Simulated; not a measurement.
CH2, SMILES `[CH2]` (charge 0, multiplicity 3).

Z-matrix (Å, degrees):
```
C
H 1 1.0790
H 1 1.0790 2 134.78
```
Charge 0, spin multiplicity 3.

Problem. Give the CASSCF energy and the corrected energy for frozen-core fic-MRCISD+Q@CASSCF(2e,2o)/cc-pVTZ // PBE0-D3(BJ)/def2-TZVP.

Solution. 
```yaml
CASSCF energy: -38.9319 Ha  # same as ROHF: a (2e,2o) triplet is a single configuration
corrected_energy: -39.0780 Ha
weight_of_the_reference: 0.948
```
